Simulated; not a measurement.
# C2H5Al: composite energy at a relaxed geometry, by script

Aim: a composite energy at a relaxed geometry, for C2H5Al, run from a script.

All numbers are computed with the Python package of the program. The levels of theory stand in the script.

## (1) The structure

Bond lengths: C1–C2 1.476 Å, C1–Al3 1.915 Å, C2–Al3 1.991 Å, C1–H4 1.106 Å, C1–H5 1.158 Å, C2–H6 1.126 Å, C2–H7 1.127 Å, Al3–H8 1.591 Å. Angles (14 of 15 angles, heavy atoms first): C1–C2–Al3 65.1°, C2–C1–Al3 70.5°, C1–Al3–C2 44.4°, C1–C2–H6 115.5°, C1–C2–H7 114.5°, Al3–C2–H6 117.0°, Al3–C2–H7 117.0°, C2–C1–H4 113.0°, C2–C1–H5 113.5°, Al3–C1–H4 119.3°, Al3–C1–H5 116.9°, C1–Al3–H8 148.6°, C2–Al3–H8 144.3°, H6–C2–H7 117.2°.

The script holds or builds the structure itself.

## (2) The script

File composite_c2h5al.py:

```python
"""A composite energy for C2H5Al: DFT geometry, MP2 basis limit, coupled-cluster correction."""

import itertools
import warnings

import dft as az
from ase.data import atomic_numbers, covalent_radii
import numpy as np

params = {
    "basis": "def2-SVP",
    "xc": "PBE0",
}


def main() -> None:
    warnings.simplefilter("ignore", az.DeckWarning)

    geometry = (
        az.Crystal.molecule()
        .atom("C", (-0.6744, 0.2455, -0.4445))
        .atom("C", (0.7058, 0.5297, -0.0039))
        .atom("Al", (-0.1513, -1.0331, 0.8824))
        .atom("H", (-0.734, -0.0669, -1.5037))
        .atom("H", (-1.4386, 1.0533, -0.1216))
        .atom("H", (0.8353, 1.461, 0.6149))
        .atom("H", (1.4976, 0.3097, -0.7751))
        .atom("H", (0.0516, -2.5563, 1.2957))
    )

    calculation = geometry.calculation()
    calculation = calculation.basis(gaussian=params["basis"])
    calculation = calculation.functional(params["xc"])
    symbols = [site.symbol for site in geometry.cartesian_sites]
    start = np.array([site.position_ang for site in geometry.cartesian_sites], dtype=float)
    data = calculation.relax(force_tolerance=0.01).run().report
    end = np.array(data["positions_ang"])
    # pairs closer than 1.2 times the sum of covalent radii, before or after
    radius = [covalent_radii[atomic_numbers[s]] for s in symbols]
    span = lambda where, i, j: np.linalg.norm(where[i] - where[j])
    bonded = [(i, j) for i, j in itertools.combinations(range(len(symbols)), 2) if min(span(start, i, j), span(end, i, j)) < 1.2 * (radius[i] + radius[j])]
    print("pair        before    after (A)")
    for i, j in bonded:
        print(f"{symbols[i]}{i}-{symbols[j]}{j}".ljust(10), f"{span(start, i, j):8.4f} {span(end, i, j):8.4f}")

    minimum = az.Crystal.molecule()
    for symbol, place in zip(symbols, end):
        minimum = minimum.atom(symbol, place.tolist())
    at_minimum = minimum.calculation()
    # MP2 extrapolated to the basis limit, plus the small-basis difference CCSD(T) - MP2
    level = lambda method, basis: at_minimum.basis(gaussian=basis).correlation(method).run().report
    small, large, cluster = level("mp2", "cc-pVDZ"), level("mp2", "cc-pVTZ"), level("ccsd_t", "cc-pVDZ")
    corr = lambda each: (each["free_energy_ev"] - each["reference_energy_ev"]) / 27.211386246
    mp2_limit = (27 * corr(large) - 8 * corr(small)) / 19
    pieces = {"HF / cc-pVTZ": large["reference_energy_ev"] / 27.211386246, "MP2 correlation, DZ-TZ limit": mp2_limit, "CCSD(T) - MP2 / cc-pVDZ": corr(cluster) - corr(small)}
    for name, value in pieces.items():
        print(f"{name:32s} {value:14.6f} Ha")
    print(f"{'sum':32s} {sum(pieces.values()):14.6f} Ha")
    print("T1 diagnostic", round(cluster["correlation"]["coupled_cluster"]["t1_diagnostic"], 4))


if __name__ == "__main__":
    main()
```

## (3) Running it

Launch:

```bash
python composite_c2h5al.py
```

What it wrote:

```text
pair        before    after (A)
C0-C1        1.4764   1.5769
C0-Al2       1.9155   1.9183
C0-H3        1.1059   1.0994
C0-H4        1.1579   1.0994
C1-Al2       1.9906   1.9183
C1-H5        1.1256   1.0994
C1-H6        1.1270   1.0994
Al2-H7       1.5913   1.5766
HF / cc-pVTZ                        -320.518348 Ha
MP2 correlation, DZ-TZ limit          -0.457322 Ha
CCSD(T) - MP2 / cc-pVDZ               -0.050524 Ha
sum                                 -321.026194 Ha
T1 diagnostic 0.0115
```

Run time: 22 s. Hardware: 1 thread of Arm Neoverse V1, shared host; peak memory 0.33 GiB.

## (4) The relaxation of run 0, step by step

Step by step:

```
step  energy from step 1 (eV)  largest force component (eV/Å)
   1                   0.0000                          3.0290
   2                  -0.3691                          1.2539
   3                  -0.4485                          0.3041
   4                  -0.4557                          0.1161
   5                  -0.4493                          0.2830
   6                  -0.4575                          0.0209
   7                  -0.4576                          0.0026
```

Step 1 is the start. Step 5 was tried and not accepted.

Before: Bond lengths: C1–C2 1.476 Å, C1–Al3 1.915 Å, C2–Al3 1.991 Å, C1–H4 1.106 Å, C1–H5 1.158 Å, C2–H6 1.126 Å, C2–H7 1.127 Å, Al3–H8 1.591 Å. Angles (14 of 15 angles, heavy atoms first): C1–C2–Al3 65.1°, C2–C1–Al3 70.5°, C1–Al3–C2 44.4°, C1–C2–H6 115.5°, C1–C2–H7 114.5°, Al3–C2–H6 117.0°, Al3–C2–H7 117.0°, C2–C1–H4 113.0°, C2–C1–H5 113.5°, Al3–C1–H4 119.3°, Al3–C1–H5 116.9°, C1–Al3–H8 148.6°, C2–Al3–H8 144.3°, H6–C2–H7 117.2°.

After: Bond lengths: C1–C2 1.577 Å, C1–Al3 1.918 Å, C2–Al3 1.918 Å, C1–H4 1.099 Å, C1–H5 1.099 Å, C2–H6 1.099 Å, C2–H7 1.099 Å, Al3–H8 1.577 Å. Angles (14 of 15 angles, heavy atoms first): C1–C2–Al3 65.7°, C2–C1–Al3 65.7°, C1–Al3–C2 48.5°, C1–C2–H6 115.3°, C1–C2–H7 115.2°, Al3–C2–H6 122.1°, Al3–C2–H7 121.7°, C2–C1–H4 115.3°, C2–C1–H5 115.2°, Al3–C1–H4 122.1°, Al3–C1–H5 121.7°, C1–Al3–H8 155.7°, C2–Al3–H8 155.7°, H6–C2–H7 109.6°.

Run 0 is this relaxation; the runs after it count from 1.

## (5) The engine's runs

From the records of these 3 runs:

```csv
run,basis,method,energy (eV),iterations in all,CPU time (s)
1,cc-pVDZ,mp2,-8730.2423,11,0.58
2,cc-pVTZ,mp2,-8733.3262,12,2.6
3,cc-pVDZ,ccsd_t,-8731.6171,17,1.8
```

## (6) Outcome

```
        quantity           value
   T1 diagnostic          0.0115
composite energy  -321.026194 Ha
   runs compared               3
```

**Reading.** All 3 runs converged (11 to 17 cycles). A T1 diagnostic under about 0.02 supports a single-reference treatment, as here. Run 0: The relaxation took 5 moves; the largest shift is 0.257 Å. The sum leaves out core correlation, relativity, the Hartree-Fock basis error and zero-point energy; a DZ-TZ extrapolation is rough. Inner cores stay frozen, so this is valence correlation. For Al to Cl the sets with a tight d function, cc-pV(X+d)Z, are usual. An extrapolation from small basis sets is rough.
